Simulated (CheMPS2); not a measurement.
# AlNH2F (SMILES [NH2][Al][F]): a chain of runs, part 2 of 3

CheMPS2 1.8.12.

## (3) A single-point energy at DMRG/STO-3G (ground state) (run 3)

The input, prepare.py:

```python
from pyscf import ao2mo, gto, mcscf, mp, scf
from pyscf.tools import fcidump

geom = """
N     -0.384700     0.499000    -0.263800
Al     0.632000    -0.282800     0.949500
F      1.228700    -1.786800     0.590000
H     -0.804300     1.408300    -0.162700
H     -0.621700     0.088600    -1.154400
"""
mol = gto.M(
    atom=geom,
    basis="sto-3g",
    spin=1,
    verbose=3,
    max_memory=2000,
)
print("nao: %d" % (mol.nao))
mf = scf.ROHF(mol)
mf.conv_tol = 1e-10
mf.max_cycle = 200
mf.kernel()
if not mf.converged:
    mf = mf.newton().run(mf.mo_coeff, mf.mo_occ)
print(f"SCF energy: {mf.e_tot:.10f}")
occ_no, mo = mcscf.addons.make_natural_orbitals(mp.MP2(mf.to_uhf(), frozen=7).run())
mf.mo_coeff = mo
cas = mcscf.CASCI(mf, 14, 17)
h1, ecore = cas.get_h1eff()
fcidump.from_integrals("FCIDUMP", h1, cas.get_h2eff(), 14, 17, nuc=ecore, ms=1)
```

The input, chemps2.input:

```
FCIDUMP = FCIDUMP
GROUP = 0
MULTIPLICITY = 2
NELECTRONS = 17
IRREP = 0
EXCITATION = 0
SWEEP_STATES = 10, 20, 20
SWEEP_ENERGY_CONV = 1e-04, 1e-04, 1e-06
SWEEP_MAX_SWEEPS = 3, 4, 6
SWEEP_NOISE_PREFAC = 0.05, 0.005, 0.0
SWEEP_DVDSON_RTOL = 1e-04, 1e-04, 1e-05
NOCC = 0
NACT = 14
NVIR = 0
MOLCAS_FIEDLER = TRUE
PRINT_CORR = TRUE
TMP_FOLDER = .
```

The run is started by

```console
$ python prepare.py && chemps2 --file=chemps2.input
```

The log of the run:

```text
$ python prepare.py
nao: 21
converged SCF energy = -391.957388581253
SCF energy: -391.9573885813
E(UMP2) = -392.033613949718  E_corr = -0.0762253684643813
E(SCS-UMP2) = -392.037951746134  E_corr = -0.0805631648812492

$ chemps2 --file=chemps2.input

Running chemps2 version 1.8.12 () with the following options:

   FCIDUMP            = FCIDUMP
   GROUP              = c1
   MULTIPLICITY       = 2
   NELECTRONS         = 17
   IRREP              = A
   EXCITATION         = 0
   SWEEP_STATES       = [ 10 ; 20 ; 20 ]
   SWEEP_ENERGY_CONV  = [ 0.0001 ; 0.0001 ; 1e-06 ]
   SWEEP_MAX_SWEEPS   = [ 3 ; 4 ; 6 ]
   SWEEP_NOISE_PREFAC = [ 0.05 ; 0.005 ; 0 ]
   SWEEP_DVDSON_RTOL  = [ 0.0001 ; 0.0001 ; 1e-05 ]
   NOCC               = [ 0 ]
   NACT               = [ 14 ]
   NVIR               = [ 0 ]
   MOLCAS_2RDM        =
   MOLCAS_3RDM        =
   MOLCAS_F4RDM       =
   MOLCAS_FOCK        =
   MOLCAS_FIEDLER     = TRUE
   MOLCAS_MPS         = FALSE
   MOLCAS_STATE_AVG   = FALSE
   PRINT_CORR         = TRUE
   TMP_FOLDER         = .

CheMPS2::Hamiltonian : Reading FCIDUMP file FCIDUMP
CheMPS2::Hamiltonian : Finished reading FCIDUMP file FCIDUMP
   EdmistonRuedenberg::FiedlerGlobal : Cost function at start = 134.541446399804
   EdmistonRuedenberg::FiedlerGlobal : Cost function at end   = 72.3547586724805
   EdmistonRuedenberg::FiedlerGlobal : Reordering = [ 2, 1, 0, 10, 8, 9, 7, 13, 5, 3, 4, 6, 12, 11 ].

   CheMPS2: a spin-adapted implementation of DMRG for ab initio quantum chemistry

   Stats: nIt(DAVIDSON) = 21
Energy at sites (12, 13) is -386.835129042639
   Stats: nIt(DAVIDSON) = 8
Energy at sites (11, 12) is -387.743106429085
   Stats: nIt(DAVIDSON) = 7
Energy at sites (10, 11) is -387.845059327622
   Stats: nIt(DAVIDSON) = 18
Energy at sites (9, 10) is -388.542091631432
   Stats: nIt(DAVIDSON) = 12
Energy at sites (8, 9) is -389.189846439754
   Stats: nIt(DAVIDSON) = 14
Energy at sites (7, 8) is -389.877224981346
   Stats: nIt(DAVIDSON) = 16
Energy at sites (6, 7) is -390.178575707676
   Stats: nIt(DAVIDSON) = 15
Energy at sites (5, 6) is -391.138951565262
   Stats: nIt(DAVIDSON) = 9
Energy at sites (4, 5) is -391.201777522942
   Stats: nIt(DAVIDSON) = 8
Energy at sites (3, 4) is -391.456001551703
   Stats: nIt(DAVIDSON) = 5
Energy at sites (2, 3) is -391.45793170352
   Stats: nIt(DAVIDSON) = 4
Energy at sites (1, 2) is -391.456277031846
******************************************************************
***  Information on left sweep 0 of instruction 0:
***     Elapsed wall time        = 8.569835 seconds
***     Minimum energy           = -391.45793170352
***     Maximum discarded weight = 0
******************************************************************
   Stats: nIt(DAVIDSON) = 1
Energy at sites (0, 1) is -391.456277031846
   Stats: nIt(DAVIDSON) = 1
Energy at sites (1, 2) is -391.456277031846
   Stats: nIt(DAVIDSON) = 5
Energy at sites (2, 3) is -391.457931703808
   Stats: nIt(DAVIDSON) = 9
Energy at sites (3, 4) is -391.460927831642
   Stats: nIt(DAVIDSON) = 12
Energy at sites (4, 5) is -391.669394377706
   Stats: nIt(DAVIDSON) = 9
Energy at sites (5, 6) is -391.73177809175
   Stats: nIt(DAVIDSON) = 7
Energy at sites (6, 7) is -391.935682440146
   Stats: nIt(DAVIDSON) = 7
Energy at sites (7, 8) is -391.959760312176
   Stats: nIt(DAVIDSON) = 5
Energy at sites (8, 9) is -391.975311739722
   Stats: nIt(DAVIDSON) = 6
Energy at sites (9, 10) is -392.004089819024
   Stats: nIt(DAVIDSON) = 5
Energy at sites (10, 11) is -392.007730662879
   Stats: nIt(DAVIDSON) = 5
Energy at sites (11, 12) is -392.008000135002
******************************************************************
***  Information on right sweep 0 of instruction 0:
***     Elapsed wall time        = 1.298058 seconds
***     Minimum energy           = -392.008000135002
***     Maximum discarded weight = 0.000827506396495097
***     Energy difference with respect to previous leftright sweep = 392.008000135002
******************************************************************
[... 12 site updates ...]
******************************************************************
***  Information on left sweep 1 of instruction 0:
***     Elapsed wall time        = 0.551962 seconds
***     Minimum energy           = -392.014807312027
***     Maximum discarded weight = 0.00087231163647336
******************************************************************
[... 12 site updates ...]
******************************************************************
***  Information on right sweep 1 of instruction 0:
***     Elapsed wall time        = 0.542494 seconds
***     Minimum energy           = -392.017627786624
***     Maximum discarded weight = 0.000925253884345017
***     Energy difference with respect to previous leftright sweep = 0.009101840671633
******************************************************************
[... 12 site updates ...]
******************************************************************
***  Information on left sweep 2 of instruction 0:
***     Elapsed wall time        = 0.512805 seconds
***     Minimum energy           = -392.019281279212
***     Maximum discarded weight = 0.0013463191495353
******************************************************************
[... 12 site updates ...]
******************************************************************
***  Information on right sweep 2 of instruction 0:
***     Elapsed wall time        = 0.513902 seconds
***     Minimum energy           = -392.019574059887
***     Maximum discarded weight = 0.00130104280912477
***     Energy difference with respect to previous leftright sweep = 0.00140044289832986
******************************************************************
***  Information on completed instruction 0:
***     The reduced virtual dimension DSU(2)               = 10
***     The total number of reduced MPS variables          = 545
***     Minimum energy encountered during all instructions = -392.019574059887
***     Minimum energy encountered during the last sweep   = -392.019574059887
***     Maximum discarded weight during the last sweep     = 0.00130104280912477
******************************************************************
[... 12 site updates ...]
******************************************************************
***  Information on left sweep 0 of instruction 1:
***     Elapsed wall time        = 0.746504 seconds
***     Minimum energy           = -392.031204316708
***     Maximum discarded weight = 4.90817691180939e-05
******************************************************************
[... 12 site updates ...]
******************************************************************
***  Information on right sweep 0 of instruction 1:
***     Elapsed wall time        = 0.969388 seconds
***     Minimum energy           = -392.043994081797
***     Maximum discarded weight = 0.000433590043901294
***     Energy difference with respect to previous leftright sweep = 0.0254587512239368
******************************************************************
[... 12 site updates ...]
******************************************************************
***  Information on left sweep 1 of instruction 1:
***     Elapsed wall time        = 0.917128 seconds
***     Minimum energy           = -392.046869065732
***     Maximum discarded weight = 0.000439942697696567
******************************************************************
[... 12 site updates ...]
******************************************************************
***  Information on right sweep 1 of instruction 1:
***     Elapsed wall time        = 0.912116 seconds
***     Minimum energy           = -392.047714242378
***     Maximum discarded weight = 0.000508258750607237
***     Energy difference with respect to previous leftright sweep = 0.00305354676390834
******************************************************************
[... 12 site updates ...]
******************************************************************
***  Information on left sweep 2 of instruction 1:
***     Elapsed wall time        = 0.935528 seconds
***     Minimum energy           = -392.047832422159
***     Maximum discarded weight = 0.000416037592575022
******************************************************************
[... 12 site updates ...]
******************************************************************
***  Information on right sweep 2 of instruction 1:
***     Elapsed wall time        = 0.919855 seconds
***     Minimum energy           = -392.048016893624
***     Maximum discarded weight = 0.000399395708296092
***     Energy difference with respect to previous leftright sweep = 0.000229723743075283
******************************************************************
[... 12 site updates ...]
******************************************************************
***  Information on left sweep 3 of instruction 1:
***     Elapsed wall time        = 0.937043 seconds
***     Minimum energy           = -392.048043322063
***     Maximum discarded weight = 0.000400530813607913
******************************************************************
[... 12 site updates ...]
******************************************************************
***  Information on right sweep 3 of instruction 1:
***     Elapsed wall time        = 0.924839 seconds
***     Minimum energy           = -392.048043350898
***     Maximum discarded weight = 0.0004000869551507
***     Energy difference with respect to previous leftright sweep = 2.06246666607512e-05
******************************************************************
***  Information on completed instruction 1:
***     The reduced virtual dimension DSU(2)               = 20
***     The total number of reduced MPS variables          = 1698
***     Minimum energy encountered during all instructions = -392.048043350898
***     Minimum energy encountered during the last sweep   = -392.048043350898
***     Maximum discarded weight during the last sweep     = 0.0004000869551507
******************************************************************
[... 12 site updates ...]
******************************************************************
***  Information on left sweep 0 of instruction 2:
***     Elapsed wall time        = 1.265662 seconds
***     Minimum energy           = -392.048047046309
***     Maximum discarded weight = 0.000400701103985575
******************************************************************
[... 12 site updates ...]
******************************************************************
***  Information on right sweep 0 of instruction 2:
***     Elapsed wall time        = 1.28883 seconds
***     Minimum energy           = -392.048047067659
***     Maximum discarded weight = 0.000400725601437201
***     Energy difference with respect to previous leftright sweep = 9.39866140470258e-09
******************************************************************
***  Information on completed instruction 2:
***     The reduced virtual dimension DSU(2)               = 20
***     The total number of reduced MPS variables          = 1698
***     Minimum energy encountered during all instructions = -392.048047067659
***     Minimum energy encountered during the last sweep   = -392.048047067659
***     Maximum discarded weight during the last sweep     = 0.000400725601437201
******************************************************************
********************************************
***  2-RDM and Correlations calculation  ***
********************************************
   N(N-1)                     = 272
   Double trace of DMRG 2-RDM = 272
   Econst + 0.5 * trace(2DM-A * Ham) = -392.047223825035
   NOON of irrep A = [ 1.99974262995756 , 1.99438838045888 , 1.99062710440211 , 1.99019573704929 , 1.98662984014653 , 1.97985834215654 , 1.97878096938674 , 1.97274169908329 , 1.00421758656288 , 0.0253694625847388 , 0.0247610648327046 , 0.0204137989566057 , 0.0190275926774003 , 0.0132457917447588 ].
   Single-orbital entropies (Hamiltonian index order is used!) = [ 0.00276669554240932 , 0.0476912804068804 , 0.0823188050263554 , 0.0601980232625024 , 0.0743259920687506 , 0.113904775736659 , 0.095901143112715 , 0.128813222317827 , 0.777857752197443 , 0.124634191081935 , 0.144374493472879 , 0.0850189931354361 , 0.088233487343227 , 0.0813646085373978 ].
   Idistance(0) = 0.883174014406778
   Idistance(1) = 2.74004272207966
   Idistance(2) = 11.9140784365281
***************************************************
***  Timing information 2-RDM and Correlations  ***
***************************************************
***     Elapsed wall time        = 0.332786 seconds
***************************************************
--------------------------------------------------------
Spin correlation function = 4 * ( < S_i^z S_j^z > - < S_i^z > * < S_j^z > )
Hamiltonian index order is used!

   Columns 1 to 8

    0.000212    0.000001   -0.000002    0.000000    0.000000   -0.000003   -0.000000   -0.000001
    0.000001    0.006801   -0.000180   -0.000007   -0.000000   -0.000056   -0.000004   -0.000052
   -0.000002   -0.000180    0.012215   -0.000018   -0.000003   -0.000303   -0.000009   -0.000720
[... 10 lines of this table left out ...]
   -0.000025   -0.000800    0.000135   -0.000617    0.000035    0.000149   -0.000061   -0.002102

   Columns 9 to 14

    0.000000   -0.000018   -0.000014    0.000000   -0.000000   -0.000025
   -0.001020   -0.001044    0.000158   -0.000001   -0.000002   -0.000800
   -0.002712    0.000263   -0.010867   -0.000002   -0.000003    0.000135
[... 10 lines of this table left out ...]
   -0.001000   -0.002942   -0.000456   -0.000320   -0.000386    0.011156

--------------------------------------------------------
Spin-flip correlation function = < S_i^+ S_j^- > + < S_i^- S_j^+ >
Hamiltonian index order is used!

   Columns 1 to 8

    0.000212    0.000001   -0.000002    0.000000    0.000000   -0.000003   -0.000000   -0.000001
    0.000001    0.006801   -0.000180   -0.000007   -0.000000   -0.000056   -0.000004   -0.000052
   -0.000002   -0.000180    0.012215   -0.000018   -0.000003   -0.000303   -0.000009   -0.000720
[... 10 lines of this table left out ...]
   -0.000025   -0.000800    0.000135   -0.000617    0.000035    0.000149   -0.000061   -0.002102

   Columns 9 to 14

    0.000000   -0.000018   -0.000014    0.000000   -0.000000   -0.000025
   -0.001020   -0.001044    0.000158   -0.000001   -0.000002   -0.000800
   -0.002712    0.000263   -0.010867   -0.000002   -0.000003    0.000135
[... 10 lines of this table left out ...]
   -0.001000   -0.002942   -0.000456   -0.000320   -0.000386    0.011156

--------------------------------------------------------
Density correlation function = < n_i n_j > - < n_i > * < n_j >
Hamiltonian index order is used!

   Columns 1 to 8

    0.000439    0.000021    0.000045    0.000001    0.000000    0.000009    0.000002    0.000026
    0.000021    0.007717    0.001226    0.000057   -0.000076    0.000607    0.000067    0.001778
    0.000045    0.001226    0.016018    0.000104   -0.000148    0.001701    0.000150    0.004656
[... 10 lines of this table left out ...]
   -0.000076   -0.001613   -0.001719   -0.002986   -0.002442   -0.004360   -0.002170   -0.010336

   Columns 9 to 14

   -0.000081   -0.000239   -0.000144   -0.000002   -0.000002   -0.000076
   -0.003724   -0.004669   -0.001326   -0.000039   -0.000026   -0.001613
   -0.001291   -0.005181   -0.015458   -0.000076   -0.000027   -0.001719
[... 10 lines of this table left out ...]
   -0.000631    0.003879    0.003104    0.001017    0.000675    0.017659

--------------------------------------------------------
Singlet diradical correlation function = < d_i,up d_j,down > + < d_i,down d_j,up > - < d_i,up > * < d_j,down > - < d_i,down > * < d_j,up >
Hamiltonian index order is used!

   Columns 1 to 8

   -0.000000    0.000010    0.000023    0.000001    0.000001    0.000007    0.000001    0.000014
    0.000010   -0.000023    0.000687    0.000033   -0.000029    0.000339    0.000036    0.000889
    0.000023    0.000687   -0.000075    0.000061   -0.000051    0.000988    0.000079    0.002506
[... 10 lines of this table left out ...]
    0.000037    0.001092    0.000744    0.001202    0.000713    0.001475    0.000792    0.004357

   Columns 9 to 14

   -0.000067    0.000044    0.000030    0.000001    0.000001    0.000037
   -0.001462    0.002115    0.000486    0.000018    0.000011    0.001092
   -0.000345    0.002154    0.011409    0.000039    0.000020    0.000744
[... 10 lines of this table left out ...]
   -0.001387    0.003438    0.001769    0.000669    0.000579   -0.000062

--------------------------------------------------------
Two-orbital mutual information = 0.5 * ( s1(i) + s1(j) - s2(i,j) ) * ( 1 - delta(i,j) )
Hamiltonian index order is used!

   Columns 1 to 8

    0           0.000076    0.000076    0.000008    0.000004    0.000068    0.000006    0.000102
    0.000076    0           0.001279    0.000102    0.000028    0.000712    0.000054    0.002165
    0.000076    0.001279    0           0.000032    0.001020    0.001562    0.000039    0.005644
[... 10 lines of this table left out ...]
    0.000109    0.002679    0.001594    0.003497    0.002442    0.005120    0.001831    0.016262

   Columns 9 to 14

    0.000390    0.000444    0.000139    0.000000    0.000000    0.000109
    0.011809    0.006595    0.000980    0.000005    0.000003    0.002679
    0.004528    0.006596    0.042542    0.000013    0.000004    0.001594
[... 10 lines of this table left out ...]
    0.005302    0.007324    0.003455    0.001152    0.001378    0

--------------------------------------------------------
```

It took 24 s on 1 thread of Arm Neoverse N1, shared host; peak memory 0.11 GiB.

Runs 4 to 13 aren't shown in full; the table further down has their settings and results.

(Continued in part 3 of 3.)
